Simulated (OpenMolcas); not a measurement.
# doublet NH+: a chain of runs

Aim: a series of 9 runs (ROHF/6-31G*, CASSCF(5,5)/6-31G*, CASPT2(5,5)/6-31G*, CASPT2[IPEA 0](5,5)/6-31G*, SC-NEVPT2(5,5)/6-31G*, PC-NEVPT2(5,5)/6-31G*, MC-PDFT[tPBE](5,5)/6-31G*, MRCI(5,5)/6-31G*, and more) of doublet NH+. 

The results are computed with OpenMolcas 26.06.

## Step 1: The molecule

NH+: 2 atoms, total charge +1, spin state doublet. SMILES of the parent species: `[NH]`. The bond length is the one measured for the parent species. That shape belongs to the parent species and isn't relaxed for this state.

Bond lengths: N1–H2 1.036 Å.

## Step 2: The energy at ROHF/6-31G(d) (spherical functions) (run 1)

Input file step1.input:

```
&GATEWAY
  BasLib=$CurrDir
  Coord
  2
  angstrom
  N        0.000000       0.000000       0.000000
  H        0.000000       0.000000       1.036210
  Basis=6-31Gs
  Group=NoSym

&SEWARD

&SCF
  UHF
  Charge=1
  Spin=2
  PrOrbitals=1 1

&RASSCF
  FileOrb=$Project.UnaOrb
  Spin=2
  Nactel=1 0 0
  Inactive=3
  Ras2=1
  OutOrbitals=Canonical
  OrbListing=Nothing
```

The basis set 6-31G* is read from a file made from the Basis Set Exchange's data (not shown).

Command:

```bash
$ export MOLCAS_MEM=1860
$ pymolcas step1.input > step1.log
```

Output:

```text
--- Start Module: gateway ---
[...]
--- Stop Module: gateway /rc=_RC_ALL_IS_WELL_ ---
[...]
      Basis functions           16
[...]
--- Start Module: scf ---
[...]
       Convergence after  20 Iterations
[...]
::    Total SCF energy                                -54.4864528642
[...]
      Total spin, S                                     0.5028627838
[...]
--- Stop Module: scf /rc=_RC_ALL_IS_WELL_ ---
[...]
--- Start Module: rasscf ---
[...]
      Number of active orbitals                  1
[...]
      Spin quantum number                      0.5
[...]
      Active orbitals                            1
[...]
      Number of CSFs                             1
[...]
      Number of root(s) required                 1
[...]
      Convergence after  6 iterations
[...]
      printout of CI-coefficients larger than  0.05 for root  1
      energy=     -54.482140
      conf/sym  1     Coeff  Weight
             1  u   1.00000 1.00000
      Natural orbitals and occupation numbers for root  1
      sym 1:   1.000000
      ************************************************************************************************************************
      *                                                    Final results                                                     *
[...]
::    RASSCF root number  1 Total energy:    -54.48213996
[...]
      Total electronic charge=    7.000000
      Total            charge=    1.000000
[...]
      Dipole Moment (debye):
      Origin of the operator (angstrom)=    0.0000    0.0000    0.0696
                   X=  2.8039E-13               Y=  6.9376E-14               Z=  2.1905E+00           Total=  2.1905E+00
      Center of Charge (angstrom)
[...]
--- Stop Module: rasscf /rc=_RC_ALL_IS_WELL_ ---
[...]
```

It took 4.2 s on 1 thread of AMD EPYC 7R43 (Zen 3), shared host; peak memory 0.36 GiB.

## Step 3: The energy at CASSCF(5,5)/6-31G(d) (spherical functions) (run 2)

Input file step2.input:

```
&GATEWAY
BasLib = $CurrDir
Coord
2
angstrom
N        0.000000       0.000000       0.000000
H        0.000000       0.000000       1.036210
Basis = 6-31Gs
Group = NoSym
&SEWARD
&RASSCF
FileOrb = $CurrDir/step1.RasOrb
Spin = 2
Nactel = 5 0 0
Inactive = 1
Ras2 = 5
OrbListing = Nothing
OrbAppear = Compact
```

The basis set 6-31G* is read from a file made from the Basis Set Exchange's data (not shown).

Command:

```bash
$ export MOLCAS_MEM=1860
$ pymolcas step2.input > step2.log
```

Output:

```text
--- Start Module: gateway ---
[...]
--- Stop Module: gateway /rc=_RC_ALL_IS_WELL_ ---
--- Start Module: seward ---
[...]
      Basis functions           16
--- Stop Module: seward /rc=_RC_ALL_IS_WELL_ ---
[...]
--- Start Module: rasscf ---
[...]
      Number of active orbitals                  5
[...]
      Spin quantum number                      0.5
[...]
      Active orbitals                            5
[...]
      Number of CSFs                            75
[...]
      Number of root(s) required                 1
[...]
      Convergence after 11 iterations
[...]
      printout of CI-coefficients larger than  0.05 for root  1
      energy=     -54.529594
      conf/sym  11111     Coeff  Weight
             1  22u00  -0.97900 0.95843
            30  20u20  -0.16794 0.02820
            41  02u02  -0.07860 0.00618
      Natural orbitals and occupation numbers for root  1
      sym 1:   1.980608   1.938172   1.000000   0.059593   0.021628
      ************************************************************************************************************************
      *                                                    Final results                                                     *
[...]
::    RASSCF root number  1 Total energy:    -54.52959432
[...]
      Total electronic charge=    7.000000
      Total            charge=    1.000000
[...]
      Dipole Moment (debye):
      Origin of the operator (angstrom)=    0.0000    0.0000    0.0696
                   X=  9.7167E-14               Y=  3.9448E-14               Z=  1.9643E+00           Total=  1.9643E+00
      Center of Charge (angstrom)
[...]
--- Stop Module: rasscf /rc=_RC_ALL_IS_WELL_ ---
[...]
```

It took 4.8 s on 1 thread of AMD EPYC 7R43 (Zen 3), shared host; peak memory 0.37 GiB.

Runs 3 to 5 aren't shown in full; the table further down has their settings and results.

## Step 4: The energy at PC-NEVPT2(5,5)/6-31G(d) (spherical functions) (run 6)

Input file step6.input:

```
&GATEWAY
BASLIB=$CurrDir
COORD
2
angstrom
N        0.000000       0.000000       0.000000
H        0.000000       0.000000       1.036210
BASIS=6-31Gs
GROUP=NoSym
&SEWARD
&RASSCF
FILEORB=$CurrDir/step2.RasOrb
SPIN=2
NACTEL=5 0 0
INACTIVE=1
RAS2=5
ORBLISTING=Nothing
ORBAPPEAR=Compact
&CASPT2
PC-NEVPT2
FROZEN=1
```

The basis set 6-31G* is read from a file made from the Basis Set Exchange's data (not shown).

Command:

```bash
$ export MOLCAS_MEM=1860
$ pymolcas step6.input > step6.log
```

Output:

```text
--- Start Module: gateway ---
[...]
--- Stop Module: gateway /rc=_RC_ALL_IS_WELL_ ---
[...]
      Basis functions           16
[...]
--- Start Module: rasscf ---
[...]
      Number of active orbitals                  5
[...]
      Spin quantum number                      0.5
[...]
      Active orbitals                            5
[...]
      Number of CSFs                            75
[...]
      Number of root(s) required                 1
[...]
      Convergence after  4 iterations
[...]
      printout of CI-coefficients larger than  0.05 for root  1
      energy=     -54.529594
      conf/sym  11111     Coeff  Weight
             1  22u00  -0.97900 0.95843
            30  20u20  -0.16794 0.02820
            41  02u02  -0.07860 0.00618
      Natural orbitals and occupation numbers for root  1
      sym 1:   1.980608   1.938172   1.000000   0.059593   0.021627
      ************************************************************************************************************************
      *                                                    Final results                                                     *
[...]
::    RASSCF root number  1 Total energy:    -54.52959432
[...]
      Total electronic charge=    7.000000
      Total            charge=    1.000000
[...]
      Dipole Moment (debye):
      Origin of the operator (angstrom)=    0.0000    0.0000    0.0696
                   X=  1.0254E-13               Y=  3.7013E-14               Z=  1.9643E+00           Total=  1.9643E+00
      Center of Charge (angstrom)
[...]
--- Stop Module: rasscf /rc=_RC_ALL_IS_WELL_ ---
--- Start Module: caspt2 ---
[...]
 ###    WARNING: User changed nr of frozen orbitals.                         ###
 ###############################################################################
[...]
      E2 (Variational):          -0.0520929793
[...]
      E2 (Variational):          -0.0513979057
      Total energy:             -54.5809922239
[...]
      Reference weight:           0.98644
[...]
::    PC-NEVPT2 Root  1     Total energy:    -54.58168730
[...]
--- Stop Module: caspt2 /rc=_RC_ALL_IS_WELL_ ---
[...]
```

Run time: 2.5 s. Hardware: 1 thread of AMD EPYC 7R43 (Zen 3), shared host; peak memory 0.37 GiB.

Runs 7 to 8 aren't shown in full; the table further down has their settings and results.

## Step 5: A single-point energy at MRACPF(5,5)/6-31G(d) (spherical functions) (run 9)

Input file step9.input:

```
* HN MR-ACPF

&GATEWAY
  BasLib = $CurrDir
  Coord
  2
  angstrom
  N        0.000000       0.000000       0.000000
  H        0.000000       0.000000       1.036210
  Basis = 6-31Gs
  Group = NoSym

&SEWARD

&RASSCF
  FileOrb = $CurrDir/step2.RasOrb
  Spin = 2
  Nactel = 5 0 0
  Inactive = 1
  Ras2 = 5
  OrbListing = Nothing
  OrbAppear = Compact

&MOTRA
  LumOrb
  Frozen = 1

&GUGA
  Electrons = 5
  Spin = 2
  Inactive = 0
  Active = 5
  CIAll = 1

&MRCI
  ACPF
```

The basis set 6-31G* is read from a file made from the Basis Set Exchange's data (not shown).

Command:

```bash
$ export MOLCAS_MEM=1860
$ pymolcas step9.input > step9.log
```

Output:

```text
--- Start Module: gateway ---
[...]
--- Stop Module: gateway /rc=_RC_ALL_IS_WELL_ ---
[...]
      Basis functions           16
[...]
      Number of active orbitals                  5
[...]
      Spin quantum number                      0.5
[...]
      Active orbitals                            5
[...]
      Number of CSFs                            75
[...]
      Number of root(s) required                 1
[...]
      Convergence after  4 iterations
[...]
      printout of CI-coefficients larger than  0.05 for root  1
      energy=     -54.529594
      conf/sym  11111     Coeff  Weight
             1  22u00  -0.97900 0.95843
            30  20u20  -0.16794 0.02820
            41  02u02  -0.07860 0.00618
      Natural orbitals and occupation numbers for root  1
      sym 1:   1.980608   1.938172   1.000000   0.059593   0.021627
      ************************************************************************************************************************
      *                                                    Final results                                                     *
[...]
::    RASSCF root number  1 Total energy:    -54.52959432
[...]
      Dipole Moment (debye):
      Origin of the operator (angstrom)=    0.0000    0.0000    0.0696
                   X=  1.0254E-13               Y=  3.7013E-14               Z=  1.9643E+00           Total=  1.9643E+00
      Center of Charge (angstrom)
[...]
      *** WARNING: Default frozen orbitals is overwritten by user input.
      *** Default values:   1
[...]
--- Start Module: guga ---
[...]
--- Stop Module: guga /rc=_RC_ALL_IS_WELL_ ---
--- Start Module: mrci ---
[...]
       USE THE DEFAULT ACPF G-VALUE GFAC=  0.40000000000000002
[...]
    MR ACPF CALCULATION.
[...]
            REFERENCE CI ENERGY:   -54.52959432
[...]
        ACPF CORRELATION ENERGY:    -0.06607879
                    ACPF ENERGY:   -54.59567311
[...]
      Total electronic charge=    7.000000
      Total            charge=    1.000000
[...]
  ACPF State   1     Total energy:    -54.59567311
[...]
--- Stop Module: mrci /rc=_RC_ALL_IS_WELL_ ---
[...]
```

Run time: 3.6 s. Hardware: 1 thread of AMD EPYC 7R43 (Zen 3), shared host; peak memory 0.37 GiB.

## Step 6: All runs side by side

| run | level | active rule | inactive | energy (Eh) | wall time |
| --- | --- | --- | --- | --- | --- |
| 1 | ROHF/6-31G* (spherical functions) | – | – | -54.482140 | 4.2 s |
| 2 | CASSCF(5,5)/6-31G* (spherical functions) | full valence | 1 | -54.529594 | 4.8 s |
| 3 | CASPT2(5,5)/6-31G* (spherical functions) | full valence | 1 | -54.584285 | 4.8 s |
| 4 | CASPT2[IPEA 0](5,5)/6-31G* (spherical functions) | full valence | 1 | -54.586335 | 2.6 s |
| 5 | SC-NEVPT2(5,5)/6-31G* (spherical functions) | full valence | 1 | -54.580992 | 2.6 s |
| 6 | PC-NEVPT2(5,5)/6-31G* (spherical functions) | full valence | 1 | -54.581687 | 2.5 s |
| 7 | MC-PDFT[tPBE](5,5)/6-31G* (spherical functions) | full valence | 1 | -54.641571 | 2.8 s |
| 8 | MRCI(5,5)/6-31G* (spherical functions) | full valence | 1 | -54.594798 | 2.5 s |
| 9 | MRACPF(5,5)/6-31G* (spherical functions) | full valence | 1 | -54.595673 | 3.6 s |

## Step 7: Results

```
                               quantity         value
run 9, MRACPF(5,5)/6-31G*: total energy  -54.59567 Eh
```

What this shows: Below the ROHF energy at the same shape and in the same basis (6-31G*): CASSCF(5,5) -47.5 mEh; CASPT2(5,5) -102.1 mEh; CASPT2[IPEA 0](5,5) -104.2 mEh; SC-NEVPT2(5,5) -98.9 mEh; PC-NEVPT2(5,5) -99.5 mEh; MRCI(5,5) -112.7 mEh. Active-space methods hold only the correlation inside their space unless a perturbation or CI step follows. All runs together took 31 s, the longest 4.8 s.
